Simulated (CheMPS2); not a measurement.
# SiH4O (Si(OH)H3): a chain of runs, part 3 of 4

CheMPS2 1.8.12.

## Step 4: The energy at DMRG/STO-3G (ground state) (run 6)

prepare.py reads:

```python
import numpy as np
from pyscf import ao2mo, gto, lo, mcscf, scf
from pyscf.tools import fcidump

geom = """
Si
O 1 1.625204
H 2 0.952862 1 122.3801
H 1 1.464377 2 110.31981 3 60.88288
H 1 1.463996 4 108.82718 2 121.1831
H 1 1.453377 5 112.92035 4 -126.19381
"""
mol = gto.M(
    atom=geom,
    basis="sto-3g",
    charge=0,
    spin=0,
    verbose=4,
)
print("nao                      = %d" % (mol.nao))
mf = scf.RHF(mol)
mf.conv_tol = 1e-10
mf.max_cycle = 200
mf.kernel()
if not mf.converged:
    mf = mf.newton().run(mf.mo_coeff, mf.mo_occ)
print("E(SCF)                   = %.10f" % (mf.e_tot))
# split localisation
mo = mf.mo_coeff.copy()
for a, b in ((6, 13), (13, 18)):
    if b - a > 1:
        mo[:, a:b] = lo.Boys(mol, mo[:, a:b]).kernel()
mf.mo_coeff = mo
# FCIDUMP for the DMRG program
cas = mcscf.CASCI(mf, 12, 14)
h1, ecore = cas.get_h1eff()
fcidump.from_integrals("FCIDUMP", h1, cas.get_h2eff(), 12, 14, nuc=ecore, ms=0)
```

chemps2.input reads:

```
FCIDUMP = FCIDUMP
GROUP = 0
MULTIPLICITY = 1
NELECTRONS = 14
IRREP = 0
EXCITATION = 0
SWEEP_STATES = 37, 75, 75
SWEEP_ENERGY_CONV = 1e-04, 1e-04, 1e-06
SWEEP_MAX_SWEEPS = 3, 4, 6
SWEEP_NOISE_PREFAC = 0.05, 0.005, 0.0
SWEEP_DVDSON_RTOL = 3e-05, 3e-05, 3e-06
NOCC = 0
NACT = 12
NVIR = 0
MOLCAS_FIEDLER = TRUE
PRINT_CORR = TRUE
TMP_FOLDER = .
```

Started as:

```sh
$ python prepare.py && chemps2 --file=chemps2.input
```

Standard output:

```text
$ python prepare.py

[INPUT] verbose = 4
[INPUT] num. atoms = 6
[INPUT] num. electrons = 26
[INPUT] charge = 0
[INPUT] spin (= nelec alpha-beta = 2S) = 0
[INPUT] symmetry False subgroup None
[INPUT] Mole.unit = angstrom
[INPUT] Symbol           X                Y                Z      unit          X                Y                Z       unit  Magmom
[INPUT]  1 Si     0.000000000000   0.000000000000   0.000000000000 AA    0.000000000000   0.000000000000   0.000000000000 Bohr   0.0
[INPUT]  2 O      1.625204000000   0.000000000000   0.000000000000 AA    3.071190456548   0.000000000000   0.000000000000 Bohr   0.0
[INPUT]  3 H      2.135493531645   0.000000000000   0.804705278309 AA    4.035497915589   0.000000000000   1.520672586995 Bohr   0.0
[INPUT]  4 H     -0.508519418887   1.199705688952   0.668217224142 AA   -0.960962430719   2.267115182202   1.262747545345 Bohr   0.0
[INPUT]  5 H     -0.508750661686  -1.181564125386   0.698829929132 AA   -0.961399416278  -2.232832595591   1.320597173708 Bohr   0.0
[INPUT]  6 H     -0.286326415669  -0.018077279923  -1.424778965233 AA   -0.541078507843  -0.034161108131  -2.692442032331 Bohr   0.0

nuclear repulsion = 65.6694726257727
number of shells = 12
number of NR pGTOs = 54
number of NR cGTOs = 18
basis = sto-3g
ecp = {}
CPU time:         0.65
nao                      = 18

******** <class 'pyscf.scf.hf.RHF'> ********
method = RHF
initial guess = minao
damping factor = 0
level_shift factor = 0
DIIS = <class 'pyscf.scf.diis.CDIIS'>
diis_start_cycle = 1
diis_space = 8
diis_damp = 0
SCF conv_tol = 1e-10
SCF conv_tol_grad = None
SCF max_cycles = 200
direct_scf = True
direct_scf_tol = 1e-13
chkfile to save SCF result = tmpk90hzkwr
max_memory 1800 MB (current use 104 MB)
Set gradient conv threshold to 1e-05
Initial guess from minao.
init E= -361.521274668081
  HOMO = -0.345829644461179  LUMO = 0.306296682852917  gap/eV = 17.74526
cycle= 1 E= -361.70001489292  delta_E= -0.179  |g|= 0.405  |ddm|= 2.54
  HOMO = -0.213477697510249  LUMO = 0.491199033104745  gap/eV = 19.17523
cycle= 2 E= -361.758194072704  delta_E= -0.0582  |g|= 0.0915  |ddm|= 0.701
  HOMO = -0.333590605146694  LUMO = 0.502610959305449  gap/eV = 22.75420
cycle= 3 E= -361.761190643867  delta_E= -0.003  |g|= 0.016  |ddm|= 0.149
  HOMO = -0.334671209256927  LUMO = 0.501773834693927  gap/eV = 22.76083
cycle= 4 E= -361.761343094395  delta_E= -0.000152  |g|= 0.00149  |ddm|= 0.0413
  HOMO = -0.334826599799269  LUMO = 0.501889911663131  gap/eV = 22.76822
cycle= 5 E= -361.761344773035  delta_E= -1.68e-06  |g|= 0.00032  |ddm|= 0.00455
  HOMO = -0.334986287901235  LUMO = 0.50188463197322  gap/eV = 22.77242
cycle= 6 E= -361.761344858889  delta_E= -8.59e-08  |g|= 6.24e-05  |ddm|= 0.00112
  HOMO = -0.334996295772765  LUMO = 0.501895489810619  gap/eV = 22.77299
cycle= 7 E= -361.761344861915  delta_E= -3.03e-09  |g|= 9.33e-06  |ddm|= 0.00021
  HOMO = -0.33499743095185  LUMO = 0.501894623092212  gap/eV = 22.77299
cycle= 8 E= -361.761344861979  delta_E= -6.32e-11  |g|= 1.95e-06  |ddm|= 2.8e-05
  HOMO = -0.334997447156175  LUMO = 0.501894704185833  gap/eV = 22.77300
Extra cycle  E= -361.761344861982  delta_E= -2.96e-12  |g|= 8.44e-07  |ddm|= 4.29e-06
converged SCF energy = -361.761344861982
E(SCF)                   = -361.7613448620

******** <class 'pyscf.lo.boys.Boys'> ********
conv_tol = 1e-06
conv_tol_grad = None
max_cycle = 100
max_stepsize = 0.05
max_iters = 20
kf_interval = 5
kf_trust_region = 5
ah_start_tol = 1000000000.0
ah_start_cycle = 1
ah_level_shift = 0
ah_conv_tol = 1e-12
ah_lindep = 1e-14
ah_max_cycle = 40
ah_trust_region = 3
init_guess = atomic
algorithm = ciah
Set conv_tol_grad to 0.000316228
Init f(x)= 18.309198248211  |g|= 3.77229
macro= 1  f(x)= 16.394726863623  delta_f= -1.91447  |g|= 2.6179  3 KF 14 Hx
macro= 2  f(x)= 16.211085531089  delta_f= -0.183641  |g|= 0.41083  3 KF 8 Hx
macro= 3  f(x)= 16.208704891555  delta_f= -0.00238064  |g|= 0.000596396  3 KF 7 Hx
macro= 4  f(x)= 16.208704891315  delta_f= -2.40831e-10  |g|= 6.10303e-05  1 KF 2 Hx
macro X = 4  f(x)= 16.208704891315  |g|= 6.10303e-05  8 intor 10 KF 31 Hx

******** <class 'pyscf.lo.boys.Boys'> ********
conv_tol = 1e-06
conv_tol_grad = None
max_cycle = 100
max_stepsize = 0.05
max_iters = 20
kf_interval = 5
kf_trust_region = 5
ah_start_tol = 1000000000.0
ah_start_cycle = 1
ah_level_shift = 0
ah_conv_tol = 1e-12
ah_lindep = 1e-14
ah_max_cycle = 40
ah_trust_region = 3
init_guess = atomic
algorithm = ciah
Set conv_tol_grad to 0.000316228
Init f(x)= 29.470559731949  |g|= 3.8313
macro= 1  f(x)= 27.696919670602  delta_f= -1.77364  |g|= 3.8313  1 KF 7 Hx
macro= 2  f(x)= 24.7932643181  delta_f= -2.90366  |g|= 5.00871  2 KF 10 Hx
macro= 3  f(x)= 24.477905060148  delta_f= -0.315359  |g|= 0.333646  3 KF 6 Hx
macro= 4  f(x)= 24.477560971356  delta_f= -0.000344089  |g|= 0.000342761  3 KF 8 Hx
macro= 5  f(x)= 24.477560971356  delta_f= -6.60805e-13  |g|= 1.71177e-05  1 KF 1 Hx
macro X = 5  f(x)= 24.477560971356  |g|= 1.71177e-05  10 intor 10 KF 32 Hx

$ chemps2 --file=chemps2.input

Running chemps2 version 1.8.12 () with the following options:

   FCIDUMP            = FCIDUMP
   GROUP              = c1
   MULTIPLICITY       = 1
   NELECTRONS         = 14
   IRREP              = A
   EXCITATION         = 0
   SWEEP_STATES       = [ 37 ; 75 ; 75 ]
   SWEEP_ENERGY_CONV  = [ 0.0001 ; 0.0001 ; 1e-06 ]
   SWEEP_MAX_SWEEPS   = [ 3 ; 4 ; 6 ]
   SWEEP_NOISE_PREFAC = [ 0.05 ; 0.005 ; 0 ]
   SWEEP_DVDSON_RTOL  = [ 3e-05 ; 3e-05 ; 3e-06 ]
   NOCC               = [ 0 ]
   NACT               = [ 12 ]
   NVIR               = [ 0 ]
   MOLCAS_2RDM        =
   MOLCAS_3RDM        =
   MOLCAS_F4RDM       =
   MOLCAS_FOCK        =
   MOLCAS_FIEDLER     = TRUE
   MOLCAS_MPS         = FALSE
   MOLCAS_STATE_AVG   = FALSE
   PRINT_CORR         = TRUE
   TMP_FOLDER         = .

CheMPS2::Hamiltonian : Reading FCIDUMP file FCIDUMP
CheMPS2::Hamiltonian : Finished reading FCIDUMP file FCIDUMP
   EdmistonRuedenberg::FiedlerGlobal : Cost function at start = 126.650164067636
   EdmistonRuedenberg::FiedlerGlobal : Cost function at end   = 26.4778217572751
   EdmistonRuedenberg::FiedlerGlobal : Reordering = [ 1, 3, 2, 10, 8, 9, 7, 4, 6, 5, 0, 11 ].

   CheMPS2: a spin-adapted implementation of DMRG for ab initio quantum chemistry

   Stats: nIt(DAVIDSON) = 14
Energy at sites (10, 11) is -357.111906677068
   Stats: nIt(DAVIDSON) = 19
Energy at sites (9, 10) is -358.111800214237
   Stats: nIt(DAVIDSON) = 18
Energy at sites (8, 9) is -358.435373991649
   Stats: nIt(DAVIDSON) = 23
Energy at sites (7, 8) is -359.405971916634
   Stats: nIt(DAVIDSON) = 23
Energy at sites (6, 7) is -359.769183902144
   Stats: nIt(DAVIDSON) = 17
Energy at sites (5, 6) is -360.459091285419
   Stats: nIt(DAVIDSON) = 19
Energy at sites (4, 5) is -361.160857626516
   Stats: nIt(DAVIDSON) = 23
Energy at sites (3, 4) is -361.854749017103
   Stats: nIt(DAVIDSON) = 4
Energy at sites (2, 3) is -361.854639814357
   Stats: nIt(DAVIDSON) = 1
Energy at sites (1, 2) is -361.854639814357
******************************************************************
***  Information on left sweep 0 of instruction 0:
***     Elapsed wall time        = 4.485952 seconds
***     Minimum energy           = -361.854749017103
***     Maximum discarded weight = 0
******************************************************************
   Stats: nIt(DAVIDSON) = 1
Energy at sites (0, 1) is -361.854639814357
   Stats: nIt(DAVIDSON) = 1
Energy at sites (1, 2) is -361.854639814357
   Stats: nIt(DAVIDSON) = 1
Energy at sites (2, 3) is -361.854639814357
   Stats: nIt(DAVIDSON) = 6
Energy at sites (3, 4) is -361.854749017101
   Stats: nIt(DAVIDSON) = 8
Energy at sites (4, 5) is -361.859394304563
   Stats: nIt(DAVIDSON) = 7
Energy at sites (5, 6) is -361.859555572972
   Stats: nIt(DAVIDSON) = 8
Energy at sites (6, 7) is -361.861077505389
   Stats: nIt(DAVIDSON) = 8
Energy at sites (7, 8) is -361.861591104059
   Stats: nIt(DAVIDSON) = 4
Energy at sites (8, 9) is -361.861573018802
   Stats: nIt(DAVIDSON) = 1
Energy at sites (9, 10) is -361.861573018802
******************************************************************
***  Information on right sweep 0 of instruction 0:
***     Elapsed wall time        = 0.879472 seconds
***     Minimum energy           = -361.861591104059
***     Maximum discarded weight = 1.54205702530489e-05
***     Energy difference with respect to previous leftright sweep = 361.861573018802
******************************************************************
[... 10 site updates ...]
******************************************************************
***  Information on left sweep 1 of instruction 0:
***     Elapsed wall time        = 0.550875 seconds
***     Minimum energy           = -361.86169061038
***     Maximum discarded weight = 2.24951306556464e-05
******************************************************************
[... 10 site updates ...]
******************************************************************
***  Information on right sweep 1 of instruction 0:
***     Elapsed wall time        = 0.523345 seconds
***     Minimum energy           = -361.861690610083
***     Maximum discarded weight = 2.2496592854424e-05
***     Energy difference with respect to previous leftright sweep = 5.85389857974405e-05
******************************************************************
***  Information on completed instruction 0:
***     The reduced virtual dimension DSU(2)               = 37
***     The total number of reduced MPS variables          = 4058
***     Minimum energy encountered during all instructions = -361.86169061038
***     Minimum energy encountered during the last sweep   = -361.861690610083
***     Maximum discarded weight during the last sweep     = 2.2496592854424e-05
******************************************************************
[... 10 site updates ...]
******************************************************************
***  Information on left sweep 0 of instruction 1:
***     Elapsed wall time        = 0.777397 seconds
***     Minimum energy           = -361.861869899387
***     Maximum discarded weight = 1.26499108181668e-06
******************************************************************
[... 10 site updates ...]
******************************************************************
***  Information on right sweep 0 of instruction 1:
***     Elapsed wall time        = 0.971825 seconds
***     Minimum energy           = -361.861887271946
***     Maximum discarded weight = 3.90572984086341e-06
***     Energy difference with respect to previous leftright sweep = 0.000253158347732096
******************************************************************
[... 10 site updates ...]
******************************************************************
***  Information on left sweep 1 of instruction 1:
***     Elapsed wall time        = 0.90041 seconds
***     Minimum energy           = -361.861904133975
***     Maximum discarded weight = 4.37460997969977e-06
******************************************************************
[... 10 site updates ...]
******************************************************************
***  Information on right sweep 1 of instruction 1:
***     Elapsed wall time        = 0.846049 seconds
***     Minimum energy           = -361.861904333778
***     Maximum discarded weight = 4.38613029307144e-06
***     Energy difference with respect to previous leftright sweep = 6.88677397420179e-06
******************************************************************
***  Information on completed instruction 1:
***     The reduced virtual dimension DSU(2)               = 75
***     The total number of reduced MPS variables          = 12388
***     Minimum energy encountered during all instructions = -361.861904333778
***     Minimum energy encountered during the last sweep   = -361.861904333778
***     Maximum discarded weight during the last sweep     = 4.38613029307144e-06
******************************************************************
[... 10 site updates ...]
******************************************************************
***  Information on left sweep 0 of instruction 2:
***     Elapsed wall time        = 1.254604 seconds
***     Minimum energy           = -361.861904518284
***     Maximum discarded weight = 4.3992278892732e-06
******************************************************************
[... 10 site updates ...]
******************************************************************
***  Information on right sweep 0 of instruction 2:
***     Elapsed wall time        = 1.290155 seconds
***     Minimum energy           = -361.861904272307
***     Maximum discarded weight = 4.32771308987591e-06
***     Energy difference with respect to previous leftright sweep = 1.18303944418585e-07
******************************************************************
***  Information on completed instruction 2:
***     The reduced virtual dimension DSU(2)               = 75
***     The total number of reduced MPS variables          = 12433
***     Minimum energy encountered during all instructions = -361.861904518284
***     Minimum energy encountered during the last sweep   = -361.861904272307
***     Maximum discarded weight during the last sweep     = 4.32771308987591e-06
******************************************************************
********************************************
***  2-RDM and Correlations calculation  ***
********************************************
   N(N-1)                     = 182
   Double trace of DMRG 2-RDM = 182
   Econst + 0.5 * trace(2DM-A * Ham) = -361.861891484605
   NOON of irrep A = [ 1.99761913574861 , 1.994295929169 , 1.98567853983636 , 1.97770495091342 , 1.97305039958712 , 1.97134152266904 , 1.97109501979196 , 0.0346676619203176 , 0.0254153329875406 , 0.0249606844327322 , 0.0245153446177748 , 0.0196554783261328 ].
   Single-orbital entropies (Hamiltonian index order is used!) = [ 0.0867822076178942 , 0.0817005195865736 , 0.0823309353140623 , 0.0823885280017045 , 0.0927823880143116 , 0.0392022893125516 , 0.0414312567694611 , 0.107277248497776 , 0.119449467066664 , 0.121580451414192 , 0.0873594456749889 , 0.0920570808096177 ].
   Idistance(0) = 0.856605836975532
   Idistance(1) = 2.03337303189638
   Idistance(2) = 6.54603987069194
***************************************************
***  Timing information 2-RDM and Correlations  ***
***************************************************
***     Elapsed wall time        = 0.265651 seconds
***************************************************
--------------------------------------------------------
Spin correlation function = 4 * ( < S_i^z S_j^z > - < S_i^z > * < S_j^z > )
Hamiltonian index order is used!

   Columns 1 to 8

    0.005734   -0.000102   -0.000055   -0.000054   -0.001462   -0.001033   -0.000310    0.000643
   -0.000102    0.002836   -0.000754   -0.000755   -0.000445   -0.000159   -0.000045   -0.000155
   -0.000055   -0.000754    0.002954   -0.000835   -0.000441   -0.000109   -0.000242   -0.000188
[... 8 lines of this table left out ...]
   -0.003194   -0.000075    0.000019    0.000019    0.000612   -0.000262    0.000175   -0.001798

   Columns 9 to 12

   -0.000103    0.000211   -0.000274   -0.003194
    0.000013   -0.000206   -0.000152   -0.000075
   -0.000210   -0.000057   -0.000080    0.000019
[... 8 lines of this table left out ...]
   -0.000031   -0.000325   -0.000077    0.004937

--------------------------------------------------------
Spin-flip correlation function = < S_i^+ S_j^- > + < S_i^- S_j^+ >
Hamiltonian index order is used!

   Columns 1 to 8

    0.005734   -0.000102   -0.000055   -0.000054   -0.001462   -0.001033   -0.000310    0.000643
   -0.000102    0.002836   -0.000754   -0.000755   -0.000445   -0.000159   -0.000045   -0.000155
   -0.000055   -0.000754    0.002954   -0.000835   -0.000441   -0.000109   -0.000242   -0.000188
[... 8 lines of this table left out ...]
   -0.003194   -0.000075    0.000019    0.000019    0.000612   -0.000262    0.000175   -0.001798

   Columns 9 to 12

   -0.000103    0.000211   -0.000274   -0.003194
    0.000013   -0.000206   -0.000152   -0.000075
   -0.000210   -0.000057   -0.000080    0.000019
[... 8 lines of this table left out ...]
   -0.000031   -0.000325   -0.000077    0.004937

--------------------------------------------------------
Density correlation function = < n_i n_j > - < n_i > * < n_j >
Hamiltonian index order is used!

   Columns 1 to 8

    0.038035    0.000228    0.000170    0.000169    0.003028    0.001346    0.000738   -0.003659
    0.000228    0.046003    0.000829    0.000830    0.000531    0.000196    0.000114   -0.001453
    0.000170    0.000829    0.045997    0.000915    0.000474    0.000161    0.000266   -0.002138
[... 8 lines of this table left out ...]
   -0.038193   -0.000488   -0.000221   -0.000220   -0.003999   -0.005067   -0.002294    0.003441

   Columns 9 to 12

   -0.000346   -0.000938   -0.000579   -0.038193
   -0.001475   -0.001468   -0.043846   -0.000488
   -0.025169   -0.019205   -0.002078   -0.000221
[... 8 lines of this table left out ...]
    0.000236    0.000862    0.000319    0.045624

--------------------------------------------------------
Singlet diradical correlation function = < d_i,up d_j,down > + < d_i,down d_j,up > - < d_i,up > * < d_j,down > - < d_i,down > * < d_j,up >
Hamiltonian index order is used!

   Columns 1 to 8

   -0.000016    0.000166    0.000111    0.000111    0.002200    0.001206    0.000523    0.001245
    0.000166   -0.000004    0.000789    0.000790    0.000493    0.000186    0.000080    0.000469
    0.000111    0.000789   -0.000004    0.000874    0.000470    0.000138    0.000275    0.000450
[... 8 lines of this table left out ...]
    0.003529    0.000149    0.000084    0.000084    0.001044    0.000553    0.000242    0.002554

   Columns 9 to 12

    0.000217    0.000336    0.000348    0.003529
    0.000477    0.000551    0.000580    0.000149
    0.000623    0.000517    0.000348    0.000084
[... 8 lines of this table left out ...]
    0.000131    0.000574    0.000201   -0.000012

--------------------------------------------------------
Two-orbital mutual information = 0.5 * ( s1(i) + s1(j) - s2(i,j) ) * ( 1 - delta(i,j) )
Hamiltonian index order is used!

   Columns 1 to 8

    0           0.000509    0.000174    0.000176    0.006307    0.004966    0.001603    0.006173
    0.000509    0           0.002486    0.002501    0.001109    0.000475    0.000110    0.001494
    0.000174    0.002486    0           0.002884    0.001104    0.000353    0.000912    0.001726
[... 8 lines of this table left out ...]
    0.058689    0.000318    0.000184    0.000183    0.006227    0.006271    0.003120    0.007515

   Columns 9 to 12

    0.000220    0.000827    0.000628    0.058689
    0.001539    0.001666    0.060145    0.000318
    0.028709    0.019820    0.001917    0.000184
[... 8 lines of this table left out ...]
    0.000155    0.000837    0.000664    0

--------------------------------------------------------
```

Run time: 14 s. Hardware: 1 thread of Arm Neoverse V1, shared host; peak memory 0.12 GiB.

Runs 7 to 13 aren't shown in full; the table further down has their settings and results.

[end of part 3 of 4]
